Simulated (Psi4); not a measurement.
# PH2 (SMILES [PH2]): UHF/cc-pVDZ (Cholesky decomposition, cholesky tolerance 0.001, sweep point 6)

What is the vertical ionisation energy of PH2 at UHF/cc-pVDZ (Cholesky decomposition, cholesky tolerance 0.001, sweep point 6)? 

The results are computed with Psi4 1.11.

2 further runs of the same task are left out: 2 set aside as unsound or not needed. Runs told in other sessions of the task aren't counted.

**1. The molecule**

PH2 has 3 atoms, charge 0, and is taken as a doublet. As SMILES, `[PH2]`. The coordinates come from a PBE0-D4/def2-TZVP relaxation.

Bond lengths: P1–H2 1.424 Å, P1–H3 1.424 Å. Angles: H2–P1–H3 91.5°.

**2. A single-point energy at UHF/cc-pVDZ (Cholesky decomposition, cholesky tolerance 0.001, sweep point 6)**

input.in

```
memory 1600 mb

molecule {
  0 2
  P      0.525730    -0.309370     0.258210
  H      0.114640     1.051490     0.176750
  H     -0.640370    -0.742120    -0.434970
  symmetry c1
}

set {
  basis cc-pVDZ
  reference uhf
  puream true
  scf_type cd
  cholesky_tolerance 0.001
  maxiter 100
}

e_tot, wfn = energy("hf", return_wfn=True)
```

On the command line:

```console
$ psi4 -i input.in -o input.out -n 1
```

input.out:

```text
[...]
  Running in c1 symmetry.
[...]
  Nuclear repulsion =   11.408385682516982
[...]
  Multiplicity = 2
[...]
  Nalpha       = 9
  Nbeta        = 8
[...]
    Number of basis functions: 28
[...]
   @UHF iter   1:  -341.85196280561405   -4.68732e-01   4.52364e-03 ADIIS/DIIS
[...]
   @UHF iter   9:  -341.87138812520499   -1.70448e-08   4.39712e-07 DIIS
[...]
   @S^2 Observed:                7.639585537E-01
[...]
    Orbital Energies [Eh]
    ---------------------
    Alpha Occupied:
       1A    -79.960859     2A     -7.503001     3A     -5.407199
       4A     -5.394017     5A     -5.392219     6A     -0.855505
       7A     -0.518940     8A     -0.427633     9A     -0.373880
    Alpha Virtual:
      10A      0.167483    11A      0.174592    12A      0.453553
      13A      0.473614    14A      0.575932    15A      0.584115
      16A      0.622107    17A      0.630324    18A      0.634266
      19A      0.718862    20A      0.764610    21A      0.990655
      22A      1.162020    23A      1.602961    24A      1.630806
      25A      1.726717    26A      1.818432    27A      2.266620
[...]
  @UHF Final Energy:  -341.87138812520499
   => Energetics <=
    Nuclear Repulsion Energy =             11.4083856825169825
    One-Electron Energy =                -495.4224646800112168
    Two-Electron Energy =                 142.1426908722892506
    Total Energy =                       -341.8713881252049305
  UHF NO Occupations:
  HONO-2 :    7  A 1.9993376
  HONO-1 :    8  A 1.9938685
  HONO-0 :    9  A 1.0000000
  LUNO+0 :   10  A 0.0061315
  LUNO+1 :   11  A 0.0006624
[...]
 Multipole Moments:
 ------------------------------------------------------------------------------------
     Multipole            Electronic (a.u.)      Nuclear  (a.u.)        Total (a.u.)
 ------------------------------------------------------------------------------------
 L = 1.  Multiply by 2.5417464519 to convert [e a0] to [Debye]
 Dipole X            :          1.3472195           -1.5940472           -0.2468277
 Dipole Y            :         -0.7157110            0.8467280            0.1310169
 Dipole Z            :          0.0000000           -0.0000000            0.0000000
 Magnitude           :                                                    0.2794447
[...]
```

Wall time 2.2 s (1 thread of AMD EPYC 7B13 (Zen 3), shared host); peak memory 0.32 GiB.

**3. The singlet cation**

input.dat

```
memory 1600 mb

molecule geom {
  1 1
  P      0.525730    -0.309370     0.258210
  H      0.114640     1.051490     0.176750
  H     -0.640370    -0.742120    -0.434970
  units angstrom
  symmetry c1
}

set basis cc-pVDZ
set reference rhf
set puream true
set scf_type cd
set cholesky_tolerance 0.001

energy("scf")
```

On the command line:

```console
$ psi4 -n 1 input.dat output.dat
```

output.dat:

```text
[...]
  Running in c1 symmetry.
[...]
  Nuclear repulsion =   11.408385682516982
[...]
  Multiplicity = 1
[...]
  Nalpha       = 8
  Nbeta        = 8
[...]
    Number of basis functions: 28
[...]
   @RHF iter   1:  -341.49676646939224   -1.13536e-01   6.46207e-03 ADIIS/DIIS
[...]
   @RHF iter   7:  -341.52882590753916   -1.50953e-09   1.92459e-07 DIIS
[...]
    Orbital Energies [Eh]
    ---------------------
    Doubly Occupied:
       1A    -80.345549     2A     -7.879464     3A     -5.772531
       4A     -5.769464     5A     -5.768359     6A     -1.139755
       7A     -0.824743     8A     -0.729131
[...]
  @RHF Final Energy:  -341.52882590753916
   => Energetics <=
    Nuclear Repulsion Energy =             11.4083856825169825
    One-Electron Energy =                -489.4164291132725566
    Two-Electron Energy =                 136.4792175232163913
    Total Energy =                       -341.5288259075391579
[...]
 Multipole Moments:
 ------------------------------------------------------------------------------------
     Multipole            Electronic (a.u.)      Nuclear  (a.u.)        Total (a.u.)
 ------------------------------------------------------------------------------------
 L = 1.  Multiply by 2.5417464519 to convert [e a0] to [Debye]
 Dipole X            :          1.1369722           -1.5940472           -0.4570749
 Dipole Y            :         -0.6040501            0.8467280            0.2426779
 Dipole Z            :          0.0000000           -0.0000000            0.0000000
 Magnitude           :                                                    0.5175037
[...]
```

It took 2.3 s on 1 thread of AMD EPYC 7B13 (Zen 3), shared host; peak memory 0.32 GiB.

**4. Outcome**

At UHF/cc-pVDZ (Cholesky decomposition, cholesky tolerance 0.001, sweep point 6):

| quantity | value |
| --- | --- |
| doublet PH2: total energy | -341.87139 Eh |
| doublet PH2: dipole moment | 0.71 D |
| doublet PH2: HOMO energy (highest over α and β) | -10.17 eV |
| doublet PH2: LUMO energy (lowest over α and β) | 1.31 eV |
| doublet PH2: ⟨S²⟩ | 0.764 |
| singlet cation: total energy | -341.52883 Eh |
| singlet cation: HOMO energy | -19.84 eV |
| singlet cation: LUMO energy | -8.53 eV |
| singlet cation: HOMO–LUMO gap | 11.31 eV |
| vertical ionisation energy (to the singlet cation) | 9.322 eV |

**Reading.** Removing an electron at fixed nuclei costs 9.32 eV (899 kJ/mol).
